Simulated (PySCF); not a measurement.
Gas-phase reaction: 2 (CH₃)₃Si + C₆H₆ + C₂Cl₄ ⇌ 2 (CH₃)₂SiCl₂ + 2 C₅H₆ (cyclopentadiene)

Method: PySCF energies (xtb for GFN2) plus ideal-gas RRHO corrections (1 bar). † marks an energy on the PBE0/def2-TZVP geometry and frequencies; other levels use their own. CCSD(T) freezes the core. Open shells (unrestricted): (CH₃)₃Si (multiplicity 2); the rest are closed-shell singlets. GFN2 has no spin-polarisation term. (CH₃)₃Si: computed as isolated molecules; such fragments, hydroxides, amides, oligomers or adducts are transient or little studied in the gas. CCSD(T) isn't extrapolated to the basis-set limit. Warning, point group unlike the PBE0 one: C₅H₆ (cyclopentadiene) (GFN2-xTB).

M06-2X/def2-TZVP† gives ΔH°(298 K) = -749 kJ.

Problem. What do GFN2-xTB, CCSD(T)/def2-SVP†, BLYP/def2-TZVP† give?

Solution. GFN2-xTB: -718 kJ; CCSD(T)/def2-SVP†: -752 kJ; BLYP/def2-TZVP†: -693 kJ. For scale, ΔH°(298 K) is -749 kJ at this level, -788 kJ at ωB97M-V/def2-TZVP†, and runs from -788 to -693 kJ over the 18 levels computed.
